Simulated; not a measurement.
## Lattice constants (Å) in related cells

A. GaN (wurtzite, P6₃mc)
B. AlN (wurtzite, P6₃mc)

Plane-wave PAW calculations with the program, its PAW set soft_1. Each column's cells are at rest at that level. The structures are the rest points that the relaxations reached, not proven lowest. Distinct lengths of the conventional cell; for sheets those of the run's cell.

```
cell           PBE  r2SCAN (own geometry)
----  ------------  ---------------------
A     3.219, 5.243           3.183, 5.184
B     3.130, 5.017           3.107, 4.978
```

With PBE the first length of A exceeds that of B by 0.089 Å. With r2SCAN (own geometry) the first length of A exceeds that of B by 0.076 Å.
